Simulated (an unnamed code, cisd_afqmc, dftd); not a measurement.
Reaction: C2H4O (acetaldehyde, SMILES CC=O) → C2H4O (SMILES C1CO1)
Each species at its own B3LYP-D3(BJ)/def2-TZVP minimum (unnamed code).

Quantity: isomerisation energy (enthalpy at 298 K, B3LYP-D3(BJ) rigid-rotor harmonic-oscillator terms), in kcal/mol. Radicals and triplets start from unrestricted determinants; spin-orbit coupling is neglected. Correlated methods leave the cores frozen. Rows without X2C or -DK are non-relativistic. AFQMC is phaseless with a CISD trial state; ± is one standard error, without the phaseless bias. Outlying blocks are dropped, and bars are widened where a walk drifts. Over all cases where full CI ran beside it in this data, AFQMC minus full CI had a median of +0.1 mEh and passed +0.4 mEh in a tenth of the cases. CBS(X,Y): correlation extrapolated as X^-3, Hartree-Fock from the larger set (Q,5: extrapolated as (X+1)exp(-9√X)). A bracket is a step between two methods taken in the basis named. Functionals run without relativity, which enters their misses. Double hybrids freeze cores in their MP2 part. '+ core + X2C': CCSD(T) terms for core correlation (cc-pwCVTZ) and scalar relativity (cc-pVTZ-DK).

From measured enthalpies of formation at 298 K: 26.9 kcal/mol (Active Thermochemical Tables 1.112 (ions: stationary electron), as tabulated in the package chemicals). The calculations leave out spin-orbit terms.

| level | program | isomerisation energy (kcal/mol) | error against that value |
|---|---|---|---|
| HF/cc-pVDZ | unnamed code | 33.1 | 6.2 |
| B3LYP-D4/def2-TZVPD | unnamed code + dftd4 | 28.6 | 1.7 |
| r2SCANh-D4/def2-TZVPD | unnamed code + dftd4 | 25.7 | -1.2 |
| CAM-B3LYP-D3(BJ)/def2-TZVPD | unnamed code + dftd3 | 27.7 | 0.8 |
| B2GP-PLYP/def2-TZVPD | unnamed code | 28.0 | 1.1 |
| MP2/cc-pVTZ | unnamed code | 26.5 | -0.4 |
| CCSD/cc-pVTZ | unnamed code | 27.6 | 0.7 |
| AFQMC/CISD/cc-pVDZ | cisd_afqmc | 30.9 ± 0.4 | 4.0 |
| CCSD(T)/CBS(cc-pVQZ,cc-pV5Z) + [CCSDT(Q) - CCSD(T)]/cc-pVDZ + core + X2C | unnamed code | 26.9 | 0.0 |
